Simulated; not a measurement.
Basis-set extrapolation for C$_{4}$H$_{10}$S, SMILES `CCCCS` (PBE0-D4/def2-TZVP geometry, frozen core, the Gaussian-basis code of the program). Multiplicity 1, RHF reference.

```tsv
	def2-TZVPP	def2-QZVPP
HF	-554.898235	-554.917121
MP2 correlation	-0.887135	-0.946862
CCSD(T) correlation	-0.989270	not run
```

Energies in hartree. Use E(X) = E(∞) + A·exp(−7.88·√X) for Hartree–Fock and E(X) = E(∞) + B·X^(−2.97) for correlation, with X = 3 and 4, and add CCSD(T) minus MP2 of the smaller set to the MP2 limit.

Q: What is the CCSD(T) energy at the basis-set limit?

A: HF limit: -554.917121 + (-0.018886) × 0.13774 = -554.91972. MP2 limit: -0.946862 + (-0.059727) × 0.74074 = -0.99110. Higher-order term: -0.989270 − (-0.887135) = -0.10213. Total: -556.01295 hartree, 78.7 kcal/mol below CCSD(T)/def2-TZVPP.

Wall-clock times of runs on this molecule (15 atoms): PBE0-D4/def2-TZVPP single point, 2.8 s; CCSD(T)/def2-TZVPP single point, 6.7 min. They ran on 4 threads of Intel Xeon Platinum 8488C. The hosts were shared, and the program was a development build.
